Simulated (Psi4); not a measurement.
# SiHCl (SMILES [SiH]Cl) at HF/cc-pVTZ

Aim: the energy change on altering one bond length of SiHCl at HF/cc-pVTZ, from 2 runs. 

The calculation is run with Psi4 1.11.

5 further runs of the same task are left out: 3 that didn't finish, 2 set aside as unsound or not needed.

## (1) The system as given

SiHCl: 3 atoms, total charge 0, spin state singlet. SMILES: `[SiH]Cl`. Geometry: relaxed at PBE0-D4/def2-TZVP.

Bond lengths: Si1–Cl2 2.077 Å, Si1–H3 1.529 Å. Angles: Cl2–Si1–H3 94.7°.

## (2) A single-point energy at HF/cc-pVTZ

Input file job.py:

```python
import psi4

psi4.set_memory(2200000000)
psi4.set_num_threads(1)
psi4.set_output_file('run.log', False)

m = psi4.geometry("""
0 1
Si    -1.03613683     1.07897693    -0.44202584
Cl     2.41019449     0.66673317     1.39127306
H     -1.37407656    -1.74571010    -0.94924723
units bohr
symmetry c1
no_reorient
no_com
""")

psi4.set_options({
    'basis': 'cc-pVTZ',
    'puream': True,
    'e_convergence': 1e-09,
    'd_convergence': 1e-08,
    'scf_type': 'pk',
})

E = psi4.energy('hf')
print(f'total energy {E:.8f} hartree = {E * 27.211386:.5f} eV')
```

Started as:

```sh
$ python job.py
```

run.log:

```text
[...]
  Running in c1 symmetry.
[...]
  Nuclear repulsion =   68.835516131216565
[...]
  Multiplicity = 1
[...]
  Nalpha       = 16
  Nbeta        = 16
[...]
    Number of basis functions: 82
[...]
   @RHF iter   1:  -749.02609986045263   -5.00500e-01   2.00139e-03 DIIS/ADIIS
[...]
   @RHF iter  10:  -749.04104233319572   -3.74030e-11   9.81629e-09 DIIS
[...]
    Orbital Energies [Eh]
    ---------------------
    Doubly Occupied:
       1A   -104.831727     2A    -68.841709     3A    -10.558397
       4A     -8.024655     5A     -8.023891     6A     -8.023458
       7A     -6.183786     8A     -4.285576     9A     -4.285163
      10A     -4.283762    11A     -1.097498    12A     -0.672882
      13A     -0.520512    14A     -0.479794    15A     -0.472788
      16A     -0.348676
[...]
  @RHF Final Energy:  -749.04104233319572
   => Energetics <=
    Nuclear Repulsion Energy =             68.8355161312165649
    One-Electron Energy =               -1173.8845709351983260
    Two-Electron Energy =                 356.0080124707861273
    Total Energy =                       -749.0410423331957190
[...]
 Multipole Moments:
 ------------------------------------------------------------------------------------
     Multipole            Electronic (a.u.)      Nuclear  (a.u.)        Total (a.u.)
 ------------------------------------------------------------------------------------
 L = 1.  Multiply by 2.5417464519 to convert [e a0] to [Debye]
 Dipole X            :        -25.5171717           25.0933142           -0.4238576
 Dipole Y            :        -24.7747270           24.6944308           -0.0802962
 Dipole Z            :        -16.7544785           16.5140330           -0.2404455
 Magnitude           :                                                    0.4938793
[...]
```

The script printed:

```text
total energy -749.04104233 hartree = -20382.44493 eV
```

Wall time 24 s (1 thread of Intel Xeon at 2.50GHz (Skylake/Cascade Lake), shared host); peak memory 0.48 GiB.

## (3) The distorted shape

Input file input.inp:

```
memory 2.2 GB

molecule {
  0 1
  Si
  Cl 1 r2
  H 1 r3 2 a3

  r2 = 2.700299
  r3 = 1.52916
  a3 = 94.70332
  symmetry c1
  no_reorient
  no_com
}

set basis cc-pVTZ
set puream true
set e_convergence 1e-09
set d_convergence 1e-08
set scf_type pk

E, wfn = energy("scf", return_wfn=True)
oeprop(wfn, "WIBERG_LOWDIN_INDICES", "MAYER_INDICES", "LOWDIN_CHARGES", title="SCF")
print_variables()
```

Started as:

```sh
$ psi4 input.inp input.out -n 1
```

input.out:

```text
[...]
  Running in c1 symmetry.
[...]
  Nuclear repulsion =   54.287718525836141
[...]
  Multiplicity = 1
[...]
  Nalpha       = 16
  Nbeta        = 16
[...]
    Number of basis functions: 82
[...]
   @RHF iter   1:  -748.94498074127159   -8.36210e-01   3.11509e-03 ADIIS/DIIS
[...]
   @RHF iter  12:  -748.99098051566000   -2.50111e-12   4.01018e-09 DIIS
[...]
    Orbital Energies [Eh]
    ---------------------
    Doubly Occupied:
       1A   -104.775047     2A    -68.908585     3A    -10.497784
       4A     -7.963920     5A     -7.963221     6A     -7.963056
       7A     -6.246335     8A     -4.346927     9A     -4.345774
      10A     -4.345152    11A     -0.997955    12A     -0.688001
      13A     -0.457802    14A     -0.407617    15A     -0.404921
      16A     -0.383233
[...]
  @RHF Final Energy:  -748.99098051566000
   => Energetics <=
    Nuclear Repulsion Energy =             54.2877185258361408
    One-Electron Energy =               -1145.1667400129622365
    Two-Electron Energy =                 341.8880409714660118
    Total Energy =                       -748.9909805156599987
[...]
 Multipole Moments:
 ------------------------------------------------------------------------------------
     Multipole            Electronic (a.u.)      Nuclear  (a.u.)        Total (a.u.)
 ------------------------------------------------------------------------------------
 L = 1.  Multiply by 2.5417464519 to convert [e a0] to [Debye]
 Dipole X            :          1.2471548           -1.4276608           -0.1805060
 Dipole Y            :         -0.4565322            2.6541270            2.1975948
 Dipole Z            :          0.0000000            0.0000000            0.0000000
 Magnitude           :                                                    2.2049955
[...]
```

Run time: 20 s. Hardware: 1 thread of Intel Xeon at 2.50GHz (Skylake/Cascade Lake), shared host; peak memory 0.48 GiB.

## (4) Summary of results

Level: HF/cc-pVTZ.

```
                                                           quantity          value
                                          first shape: total energy  -749.04104 Eh
                                         first shape: dipole moment         1.26 D
                                           first shape: HOMO energy       -9.49 eV
                                           first shape: LUMO energy        0.26 eV
                                         first shape: HOMO–LUMO gap        9.75 eV
                                      distorted shape: total energy  -748.99098 Eh
                                     distorted shape: dipole moment         5.60 D
                                       distorted shape: HOMO energy      -10.43 eV
                                       distorted shape: LUMO energy       -0.92 eV
                                     distorted shape: HOMO–LUMO gap        9.51 eV
energy change with the Si1–Cl2 bond stretched from 2.077 to 2.700 Å       1.362 eV
```

In words: With the Si1–Cl2 bond stretched from 2.077 to 2.700 Å the energy rises by 1.36 eV (31 kcal/mol). The first shape isn't relaxed at this level, so the change isn't measured from a minimum.
